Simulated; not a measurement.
Input:

Input:
```yaml
crystal:
  periodic: [false, false, false]
  atoms:
    - {symbol: C, position_ang: [-0.00546747, -0.33997926, 0.73796613]}
    - {symbol: N, position_ang: [0.02394866, 0.91170238, -0.00302415]}
    - {symbol: C, position_ang: [-0.01251727, -0.34468226, -0.73569509]}
    - {symbol: H, position_ang: [-0.92089558, -0.54042672, 1.28685014]}
    - {symbol: H, position_ang: [-0.93314877, -0.54860096, -1.27450514]}
    - {symbol: H, position_ang: [0.90328267, -0.58837280, 1.27827652]}
    - {symbol: H, position_ang: [0.89102947, -0.59654704, -1.28307876]}
basis:
  gaussian:
    orbitals: 6-31G*
magnetization: {spin_polarized: true, initial_magnetization: 1}
correlation: {method: ccsd_t, electrons: outside_noble_gas}
```

What final total energy does it print?

-132.86393 Eh (CCSD(T)/6-31G*).

It need not be the lowest isomer of its formula.
